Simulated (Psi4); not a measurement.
**One shape, several levels: C3H6S (propylene sulfide)**

Aim: a comparison of 4 runs (B3LYP/6-31G*, BHLYP/6-31G*, CAM-B3LYP/6-31G*, wB97X/6-31G*) of C3H6S (propylene sulfide). 

Program for the calculation: Psi4 1.11.

## Step 1: The molecule

C3H6S: 10 atoms, total charge 0, spin state singlet. As SMILES, `CC1CS1`. The C1–H7 distance was set to 1.423 Å, away from the relaxed value.

Bond lengths: C1–C2 1.500 Å, C2–C3 1.478 Å, C2–S4 1.812 Å, C3–S4 1.804 Å, C1–H5 1.092 Å, C1–H6 1.092 Å, C2–H8 1.087 Å, C3–H9 1.085 Å, C3–H10 1.084 Å. Some angles: C1–C2–C3 120.3°, C1–C2–S4 118.6°, C3–C2–S4 65.6°, C2–C3–S4 66.2°, C2–S4–C3 48.2°, C1–C2–H8 115.2°, C3–C2–H8 115.5°, S4–C2–H8 112.5°, C2–C1–H5 111.2°, C2–C1–H6 110.6°. A long bond or contact: C1–H7 1.423 Å.

## Step 2: A single-point energy at B3LYP/6-31G(d) (spherical functions) (run 1)

Input file c3h6s.py:

```python
import psi4

psi4.set_memory(2200000000)
psi4.set_num_threads(1)
psi4.set_output_file('c3h6s.out', False)

molecule = psi4.geometry("""
0 1
C     -0.948959     0.708688     0.084087
C     -0.092389    -0.307192    -0.610833
C      0.730741    -1.251042     0.173797
S     -0.662619    -2.026022    -0.670653
H     -1.782809     1.020008    -0.547753
H     -1.358129     0.297498     1.008797
H     -0.181470     1.864830     0.400890
H      0.340981     0.020148    -1.551953
H      0.648641    -1.205822     1.255007
H      1.712121    -1.522142    -0.199323
symmetry c1
""")

options = {'basis': '6-31G*', 'puream': True, 'e_convergence': 1e-09, 'd_convergence': 1e-08, 'scf_type': 'pk', 'dft_radial_points': 99, 'dft_spherical_points': 590}
psi4.set_options(options)

e_tot = psi4.energy('B3LYP')
print('E =', round(e_tot, 9))
```

On the command line:

```bash
$ python c3h6s.py
```

c3h6s.out:

```text
[...]
  Running in c1 symmetry.
[...]
  Nuclear repulsion =  159.838452494314055
[...]
  Multiplicity = 1
[...]
  Nalpha       = 20
  Nbeta        = 20
[...]
    Number of basis functions: 72
[...]
   @RKS iter   1:  -515.78032834886255   -1.05880e-01   9.74435e-03 DIIS/ADIIS
[...]
   @RKS iter  12:  -516.06112330961741   -1.25056e-12   1.17027e-09 DIIS
[...]
  @RKS Final Energy:  -516.06112330961741
   => Energetics <=
    Nuclear Repulsion Energy =            159.8384524943140548
    One-Electron Energy =               -1024.6870821497313955
    Two-Electron Energy =                 384.4436994919357176
    DFT Exchange-Correlation Energy =     -35.6561931461358768
    Empirical Dispersion Energy =           0.0000000000000000
    VV10 Nonlocal Energy =                  0.0000000000000000
    Total Energy =                       -516.0611233096174146
[...]
 Multipole Moments:
 ------------------------------------------------------------------------------------
     Multipole            Electronic (a.u.)      Nuclear  (a.u.)        Total (a.u.)
 ------------------------------------------------------------------------------------
 L = 1.  Multiply by 2.5417464519 to convert [e a0] to [Debye]
 Dipole X            :         -0.9542350            1.3504437            0.3962086
 Dipole Y            :         -5.5365158            6.0787337            0.5422180
 Dipole Z            :         -2.0715004            2.2573961            0.1858957
 Magnitude           :                                                    0.6968062
[...]
```

Standard output:

```text
E = -516.06112331
```

Wall time 20 s (1 thread of Intel Xeon Platinum 8259CL at 2.50GHz (Skylake/Cascade Lake), shared host); peak memory 1.3 GiB.

## Step 3: A single-point energy at BHLYP/6-31G(d) (spherical functions) (run 2)

Input file c3h6s.xyz:

```xyz
10
C3H6S
C     -0.948959     0.708688     0.084087
C     -0.092389    -0.307192    -0.610833
C      0.730741    -1.251042     0.173797
S     -0.662619    -2.026022    -0.670653
H     -1.782809     1.020008    -0.547753
H     -1.358129     0.297498     1.008797
H     -0.181470     1.864830     0.400890
H      0.340981     0.020148    -1.551953
H      0.648641    -1.205822     1.255007
H      1.712121    -1.522142    -0.199323
```

Input file job.py:

```python
import psi4

psi4.set_memory(2200000000)
psi4.set_num_threads(1)
psi4.set_output_file('run.log', False)

with open('c3h6s.xyz') as f:
    atoms = ''.join(f.readlines()[2:])
mol = psi4.geometry('0 1\n' + atoms + 'symmetry c1\nno_reorient\nno_com')

options = {'reference': 'rks', 'puream': True, 'e_convergence': 1e-09, 'd_convergence': 1e-08, 'scf_type': 'pk', 'dft_radial_points': 99, 'dft_spherical_points': 590}
psi4.set_options(options)

E, wfn = psi4.energy('bhhlyp/6-31G*', molecule=mol, return_wfn=True)
psi4.oeprop(wfn, 'DIPOLE', 'MAYER_INDICES', 'WIBERG_LOWDIN_INDICES', title='BHHLYP')
print(f'bhhlyp/6-31G* energy: {E:.10f} Eh')
for k, v in sorted(psi4.core.scalar_variables().items()):
    print(f'{k:45s} {v:18.10f}')
```

On the command line:

```bash
$ python job.py
```

run.log:

```text
[...]
  Running in c1 symmetry.
[...]
  Nuclear repulsion =  159.838452494314055
[...]
  Multiplicity = 1
[...]
  Nalpha       = 20
  Nbeta        = 20
[...]
    Number of basis functions: 72
[...]
   @RKS iter   1:  -515.82104990449216   -3.05942e-01   6.64864e-03 DIIS/ADIIS
[...]
   @RKS iter  12:  -515.95884826613462   -3.41061e-13   2.46953e-09 DIIS
[...]
  @RKS Final Energy:  -515.95884826613462
   => Energetics <=
    Nuclear Repulsion Energy =            159.8384524943140548
    One-Electron Energy =               -1024.5840189399143583
    Two-Electron Energy =                 371.5424902705636327
    DFT Exchange-Correlation Energy =     -22.7557720910979953
    Empirical Dispersion Energy =           0.0000000000000000
    VV10 Nonlocal Energy =                  0.0000000000000000
    Total Energy =                       -515.9588482661346234
[...]
 Multipole Moments:
 ------------------------------------------------------------------------------------
     Multipole            Electronic (a.u.)      Nuclear  (a.u.)        Total (a.u.)
 ------------------------------------------------------------------------------------
 L = 1.  Multiply by 2.5417464519 to convert [e a0] to [Debye]
 Dipole X            :         25.1395938          -24.7293548            0.4102390
 Dipole Y            :         70.5590075          -69.9937701            0.5652374
 Dipole Z            :         23.7843168          -23.5884629            0.1958539
 Magnitude           :                                                    0.7253607
[...]
```

Standard output:

```text
bhhlyp/6-31G* energy: -515.9588482661 Eh
CURRENT ENERGY                                   -515.9588482661
CURRENT REFERENCE ENERGY                         -515.9588482661
DD SOLVATION ENERGY                                 0.0000000000
DFT FUNCTIONAL TOTAL ENERGY                      -515.9588482661
DFT TOTAL ENERGY                                 -515.9588482661
DFT VV10 ENERGY                                     0.0000000000
DFT XC ENERGY                                     -22.7557720911
GRID ELECTRONS ALPHA                               19.9999986789
GRID ELECTRONS BETA                                19.9999986789
GRID ELECTRONS TOTAL                               39.9999973578
NUCLEAR REPULSION ENERGY                          159.8384524943
ONE-ELECTRON ENERGY                             -1024.5840189399
PCM POLARIZATION ENERGY                             0.0000000000
PE ENERGY                                           0.0000000000
SCF ITERATION ENERGY                             -515.9588482661
SCF ITERATIONS                                     12.0000000000
SCF TOTAL ENERGY                                 -515.9588482661
TWO-ELECTRON ENERGY                               371.5424902706
XC GRID RADIAL POINTS                              99.0000000000
XC GRID SPHERICAL POINTS                          590.0000000000
XC GRID TOTAL POINTS                           547982.0000000000
```

Run time: 18 s. Hardware: 1 thread of Intel Xeon Platinum 8259CL at 2.50GHz (Skylake/Cascade Lake), shared host; peak memory 1.3 GiB.

Run 3 isn't shown in full; the table further down has it.

## Step 4: Energy and forces at wB97X/6-31G(d) (spherical functions) (run 4)

Input file job.py:

```python
import psi4

psi4.set_memory('2200 MB')
psi4.set_num_threads(1)
psi4.core.set_output_file('run.log', False)

geom = psi4.geometry("""
0 1
C
C 1 1.499546
C 2 1.47785 1 120.31696
S 3 1.804201 2 66.15199 1 110.0621
H 1 1.091535 2 111.18224 3 -155.52241
H 1 1.091598 5 108.14644 2 -121.58094
H 1 1.4234 5 108.00359 6 -117.39214
H 2 1.086585 3 115.47438 4 -104.44193
H 3 1.085265 2 117.39978 8 148.38839
H 3 1.084353 9 114.94147 2 146.99818
symmetry c1
""")

psi4.set_options({
    'basis': '6-31G*',
    'puream': True,
    'e_convergence': 1e-09,
    'd_convergence': 1e-08,
    'scf_type': 'pk',
    'dft_radial_points': 99,
    'dft_spherical_points': 590,
})

energy_value, wavefunction = psi4.gradient('wb97x', return_wfn=True)
psi4.oeprop(wavefunction, 'DIPOLE', 'LOWDIN_CHARGES', 'WIBERG_LOWDIN_INDICES')
print('gradient / Eh bohr^-1')
print(energy_value.np.round(6))
print(f'energy = {wavefunction.energy():.10f} Eh')
```

On the command line:

```bash
$ python job.py
```

run.log:

```text
[...]
  Running in c1 symmetry.
[...]
  Nuclear repulsion =  159.838448329719853
[...]
  Multiplicity = 1
[...]
  Nalpha       = 20
  Nbeta        = 20
[...]
    Number of basis functions: 72
[...]
   @RKS iter   1:  -515.91690926743456   -4.24823e-01   5.30603e-03 DIIS/ADIIS
[...]
   @RKS iter  12:  -516.00919608553170   -1.59162e-12   3.98718e-09 DIIS
[...]
  @RKS Final Energy:  -516.00919608553170
   => Energetics <=
    Nuclear Repulsion Energy =            159.8384483297198528
    One-Electron Energy =               -1024.6062897061019612
    Two-Electron Energy =                 380.8658173845698798
    DFT Exchange-Correlation Energy =     -32.1071720937194485
    Empirical Dispersion Energy =           0.0000000000000000
    VV10 Nonlocal Energy =                  0.0000000000000000
    Total Energy =                       -516.0091960855316984
[...]
  -Total Gradient:
     Atom            X                  Y                   Z
    ------   -----------------  -----------------  -----------------
       1        0.071648664405     0.006596241388     0.027283078532
       2        0.006248359477    -0.001766287695    -0.000963704437
       3       -0.000476557292     0.000916510268    -0.000746339203
       4       -0.003382411855    -0.000179248700     0.000669087270
       5        0.004823409654    -0.001461561165     0.002603290580
       6        0.003923817095     0.002646878155     0.002882188611
       7       -0.085646694784    -0.007774881952    -0.031202085053
       8        0.001060490963    -0.001162297163    -0.000098229764
       9        0.000400205659     0.001862997784     0.000931210605
      10        0.001422974039     0.000314161679    -0.001320927070
[...]
```

The script printed:

```text
gradient / Eh bohr^-1
[[ 7.1649e-02  6.5960e-03  2.7283e-02]
 [ 6.2480e-03 -1.7660e-03 -9.6400e-04]
 [-4.7700e-04  9.1700e-04 -7.4600e-04]
 [-3.3820e-03 -1.7900e-04  6.6900e-04]
 [ 4.8230e-03 -1.4620e-03  2.6030e-03]
 [ 3.9240e-03  2.6470e-03  2.8820e-03]
 [-8.5647e-02 -7.7750e-03 -3.1202e-02]
 [ 1.0600e-03 -1.1620e-03 -9.8000e-05]
 [ 4.0000e-04  1.8630e-03  9.3100e-04]
 [ 1.4230e-03  3.1400e-04 -1.3210e-03]]
energy = -516.0091960855 Eh
```

Wall time 36 s (1 thread of Intel Xeon Platinum 8259CL at 2.50GHz (Skylake/Cascade Lake), shared host); peak memory 1.3 GiB.

## Step 5: The series

```
run                                   level                properties      task  energy (Eh)  dipole moment (D)  HOMO energy (eV)  LUMO energy (eV)  wall time
  1      B3LYP/6-31G* (spherical functions)                         –    energy  -516.061123               1.77             -6.16              0.19       20 s
  2      BHLYP/6-31G* (spherical functions)   (dipole, mayer, wiberg)    energy  -515.958848               1.84             -7.55              1.52       18 s
  3  CAM-B3LYP/6-31G* (spherical functions)   (mayer, dipole, wiberg)    energy  -515.974931               1.83             -7.75              1.60       25 s
  4      wB97X/6-31G* (spherical functions)  (dipole, lowdin, wiberg)  gradient  -516.009196               1.88             -8.84              2.60       36 s
```

## Step 6: Outcome

| quantity | value |
| --- | --- |
| run 4: total energy | -516.00920 Eh |
| run 4: dipole moment | 1.88 D |
| run 4: HOMO energy | -8.84 eV |
| run 4: LUMO energy | 2.60 eV |
| run 4: HOMO–LUMO gap | 11.44 eV |
| run 4: largest force on an atom | 4.704 eV/Å |

In words: The dipole moment (its size) runs from 1.77 D (B3LYP/6-31G*) to 1.88 D (wB97X/6-31G*). The HOMO–LUMO gap runs from 6.35 eV (B3LYP/6-31G*) to 11.44 eV (wB97X/6-31G*). Totals of different functionals can't be ranked against each other. All runs together took 98 s, the longest 36 s.
